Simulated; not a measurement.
Molecule: BH, charge 0, multiplicity 1. 
Geometry from a B3LYP-D3(BJ)/def2-TZVP optimisation:
SMILES: [BH]
```xyz
2

B      0.0000     0.0000    -0.2055
H      0.0000     0.0000     1.0276
```

Wanted: vertical electron affinity (to the doublet state of charge -1; a negative value means that the extra electron is unbound and the number depends on the basis; each state is the SCF solution reached for its spin; the UHF <S^2> is 1.13 for the doublet (pure: 0.75); for the doublet T1 is 0.116; for the singlet the Hartree-Fock reference is unstable and T1 is 0.014), in eV. Correlated levels leave the core frozen unless marked. UHF or UKS for open shells. Spin-orbit coupling is left out. Non-relativistic. Anions need diffuse functions: aug- sets have them; def2-D sets add few. CBS(X,Y): correlation extrapolated as X^-3; Hartree-Fock from the larger set.

CCSD(T)/CBS(aug-cc-pVTZ,aug-cc-pVQZ) gives 0.06 eV.

Problem. Another calculation gave 0.20 eV. Which level was it?
(A) SVWN5/def2-TZVPD
(B) BHLYP/def2-TZVPD
(C) PBE0/def2-TZVPD

Solution. C, PBE0/def2-TZVPD. The others give 0.34 (SVWN5), -0.03 (BHLYP) eV.
